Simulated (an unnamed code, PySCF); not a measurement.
A molecule has these computed properties:

mean static polarisability (PBE/def2-TZVPD, PySCF; gas phase, geometry PBE0-D3(BJ)/def2-TZVPD): 18.2 bohr³
mean static polarisability (PBE/def2-TZVPD, PySCF; gas phase, geometry B3LYP-D3(BJ)/def2-TZVPD): 18.2 bohr³
highest occupied level (ωB97X/def2-TZVPD, PySCF; gas phase, geometry PBE0-D3(BJ)/def2-TZVPD): -12.03 eV
highest occupied level (PBE/def2-TZVPD, PySCF; gas phase, geometry PBE0-D3(BJ)/def2-TZVPD): -8.04 eV
orbital gap (CAM-B3LYP/def2-TZVPD, PySCF; gas phase, geometry B3LYP-D3(BJ)/def2-TZVPD): 11.53 eV
dipole moment (M06-2X/def2-TZVPD, PySCF; gas phase, geometry B3LYP-D3(BJ)/def2-TZVPD): 1.13 D
atomisation energy (CCSD(T)/CBS(cc-pV(Q+d)Z,cc-pV(5+d)Z) + [CCSDT(Q) - CCSD(T)]/cc-pV(5+d)Z + [FCI - CCSDT(Q)]/cc-pV(D+d)Z + core + X2C, the unnamed code; electronic, to ground-state atoms. No spin-orbit coupling): 107.4 kcal/mol
highest occupied level (CAM-B3LYP/def2-TZVPD, PySCF; gas phase, geometry B3LYP-D3(BJ)/def2-TZVPD): -10.95 eV
mean static polarisability (CAM-B3LYP/def2-TZVPD, PySCF; gas phase, geometry B3LYP-D3(BJ)/def2-TZVPD): 17.7 bohr³

**Question.** Identify it.
(A) ClZn+ (SMILES [Cl][Zn+])
(B) ClGa (SMILES [Cl][Ga])
(C) BaCl+ (SMILES [Cl][Ba+])
(D) HCl (SMILES Cl)

**Answer.** D, HCl (SMILES Cl). The others differ: ClZn+ (SMILES [Cl][Zn+]) has highest occupied level -13.79 eV (PBE/def2-TZVPD, PySCF; gas phase, geometry B3LYP-D3(BJ)/def2-TZVP) and highest occupied level -17.40 eV (ωB97X/def2-TZVPD, PySCF; gas phase, geometry PBE0-D3(BJ)/def2-TZVP); BaCl+ (SMILES [Cl][Ba+]) has highest occupied level -11.07 eV (PBE/def2-TZVPD, PySCF; gas phase, geometry B3LYP-D3(BJ)/def2-TZVPD) and highest occupied level -14.54 eV (ωB97X/def2-TZVPD, PySCF; gas phase, geometry B3LYP-D3(BJ)/def2-TZVPD); ClGa (SMILES [Cl][Ga]) has mean static polarisability 48.7 bohr³ (CAM-B3LYP/def2-TZVPD, PySCF; gas phase, geometry PBE-D3(BJ)/def2-TZVP) and dipole moment 2.49 D (M06-2X/def2-TZVPD, PySCF; gas phase, geometry PBE-D3(BJ)/def2-TZVP).
